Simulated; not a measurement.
Two isomers of C4H7NO: A = `CN/C=C/C=O`, B = `CN(C)C#CO`.

Calculated with an electronic-structure code (gas phase, PBE0-D4/def2-TZVP geometries, no zero-point term in ΔE). CCSD(T)/CBS adds triple-zeta CCSD(T) − MP2 to the extrapolated MP2 energy (def2 sets, frozen cores). Functionals use def2-TZVPP. B3LYP here is the variant with VWN-RPA as its local correlation; programs differ in this. One conformer a species, not always the lowest.

Which is lower in electronic energy at CCSD(T)/CBS, and by how much? (Estimate.)

Computed: A, by 207.7 kJ/mol.

Give E(B) − E(A) in kJ/mol with CCSD/def2-TZVPP, PBE-D4, B3LYP-D4, ωB97M-V, MP2/def2-TZVPP, r2SCAN-D4, B3LYP. (An estimate is asked.)

The calculation gave: CCSD/def2-TZVPP 205.1, PBE-D4 225.7, B3LYP-D4 222.3, ωB97M-V 210.3, MP2/def2-TZVPP 204.3, r2SCAN-D4 232.8, B3LYP 223.2. None reverses the order clearly.

Largest T1 diagnostic: 0.015.

In def2-TZVPP, CCSD(T) changes the Hartree–Fock value by −8.2 kJ/mol (the triples alone add +3.7 kJ/mol) and MP2 changes it by −12.7 kJ/mol. From PBE to PBE0 (25 % exact exchange), in def2-TZVPP and without D4, E(B) − E(A) moves by −6.6 kJ/mol.

Wall times of runs on species here (13 atoms): PBE-D4/def2-TZVPP single point (2 runs), 2.4 to 3.2 s each; CCSD(T)/def2-TZVPP single point (2 runs), 3.1 to 6.9 min each. They ran on 4 threads of Arm Neoverse V1 or Intel Xeon Platinum 8488C. The hosts were shared with other jobs. The program was a development build.
